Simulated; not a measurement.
Species: C2H6O, charge 0, singlet. C2H6O (ethanol, SMILES OCC).
B3LYP-D3(BJ)/def2-TZVP minimum from the program:
```xyz
9

C      1.1718    -0.4079     0.0081
C      0.0038     0.5538    -0.0092
O     -1.1993    -0.2136     0.0022
H     -1.9515     0.3866    -0.0087
H      0.0464     1.2144     0.8659
H      0.0484     1.1848    -0.9058
H      2.1164     0.1393     0.0001
H      1.1395    -1.0312     0.9029
H      1.1415    -1.0607    -0.8654
```

Total energies in hartree. Radicals and triplets start from unrestricted determinants; spin-orbit coupling is neglected. Correlated methods leave the cores frozen. No relativity. Where a partner has so few electrons that a lower coupled-cluster level is exact, that level stands in.

```tsv
species	HF/cc-pVTZ	CCSD(T)/cc-pVTZ	HF/cc-pVQZ	CCSD(T)/cc-pVQZ	CCSD(T)/cc-pVDZ	CCSDT(Q)/cc-pVDZ
1: C2H6O (SMILES CCO)	-154.14243	-154.79527	-154.15422	-154.84492	-154.62297	-154.62460
2: C (triplet)	-37.69157	-37.78076	-37.69331	-37.78654	-37.76038	-37.76071
3: O (triplet)	-74.81176	-74.97396	-74.81729	-74.99357	-74.90995	-74.91013
4: H (doublet)	-0.49981	-0.49981	-0.49995	-0.49995	-0.49928	-0.49928
```

Question: Work out the enthalpy of formation at 298 K (by atomisation, with harmonic B3LYP-D3(BJ) thermal terms and the atoms' measured values of the G2/97 table; no spin-orbit terms) in kcal/mol: take Hartree-Fock from cc-pVQZ, extrapolate the CCSD(T) correlation energy as X^-3 (X = 3, 4), and add CCSDT(Q) - CCSD(T) in cc-pVDZ. The further terms named in the bracket sum to +1.20223 hartree. 1 hartree = 627.51 kcal/mol.

Answer: 
Species 1: correlation (64·(-0.69070) - 27·(-0.65284))/37 = -0.71833; step -0.00163; E1 = -154.15422 + (-0.71833) + (-0.00163) = -154.87418
Species 2: correlation (64·(-0.09323) - 27·(-0.08919))/37 = -0.09618; step -0.00033; E2 = -37.69331 + (-0.09618) + (-0.00033) = -37.78982
Species 3: correlation (64·(-0.17628) - 27·(-0.16220))/37 = -0.18655; step -0.00018; E3 = -74.81729 + (-0.18655) + (-0.00018) = -75.00402
Species 4: correlation (64·(0.00000) - 27·(0.00000))/37 = 0.00000; step +0.00000; E4 = -0.49995 + (0.00000) + (+0.00000) = -0.49995
+1·E1 -2·E2 -1·E3 -6·E4 +1.20223 = -0.08859 hartree = -55.6 kcal/mol. Measured: -56.1 kcal/mol, -234.6 kJ/mol (Active Thermochemical Tables 1.112 (ions: stationary electron), as tabulated in the package chemicals); atomic spin-orbit terms, which the calculations lack, would raise the computed values. The composite differs from it by +0.5 kcal/mol; core, relativistic and spin-orbit terms are not in it.
